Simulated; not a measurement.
Breaking the P1–H2 bond in PH (multiplicity 3 held). Energies count from the point at 1.429 Å.


U- levels take the lowest unrestricted solution at each point, which mixes spins at long bonds. Active spaces are followed from rest. Full CI gives the lowest state of the spin. Curves can end on different states.

Cores are frozen in the correlated methods.

Programs: an electronic-structure code with Gaussian orbitals. Each number belongs to the level named beside it.

Energies in eV.

| R (Å) | U-HF/cc-pV(D+d)Z | U-SCS-MP2/cc-pV(D+d)Z | U-CCSD(T)/cc-pV(D+d)Z | FIC-NEVPT4(SD) on CASSCF(6,5)/cc-pV(D+d)Z | FIC-MRCISD+Q on CASSCF(6,5)/cc-pV(D+d)Z | FCI/cc-pV(D+d)Z |
|---|---|---|---|---|---|---|
| 1.143 | 1.36 | 1.41 | 1.44 | 1.47 | 1.46 | 1.44 |
| 1.286 | 0.25 | 0.28 | 0.30 | 0.32 | 0.31 | 0.30 |
| 1.429 | 0.00 | 0.00 | 0.00 | 0.00 | 0.00 | 0.00 |
| 1.571 | 0.20 | 0.17 | 0.14 | 0.14 | 0.14 | 0.14 |
| 1.714 | 0.63 | 0.55 | 0.49 | 0.47 | 0.48 | 0.48 |
| 1.929 | 1.35 | 1.37 | 1.13 | 1.09 | 1.10 | 1.11 |
| 2.143 | 1.78 | 2.09 | 1.74 | 1.67 | 1.68 | 1.70 |
| 2.500 | 2.06 | 2.56 | 2.43 | 2.32 | 2.34 | 2.36 |
| 2.857 | 2.13 | 2.69 | 2.71 | 2.61 | 2.63 | 2.66 |
| 3.286 | 2.16 | 2.74 | 2.80 | 2.73 | 2.75 | 2.78 |
| 3.857 | 2.17 | 2.76 | 2.82 | 2.77 | 2.79 | 2.82 |
| 4.571 | 2.17 | 2.76 | 2.82 | 2.77 | 2.79 | 2.83 |
| 5.714 | 2.17 | 2.76 | 2.82 | 2.78 | 2.80 | 2.83 |

Doubts at one or more of the structures used: a spin-contaminated determinant (U-HF/cc-pV(D+d)Z, U-SCS-MP2/cc-pV(D+d)Z, U-CCSD(T)/cc-pV(D+d)Z); T1 above 0.05 (U-CCSD(T)/cc-pV(D+d)Z); the program's own flag: large difference (U-CCSD(T)/cc-pV(D+d)Z).
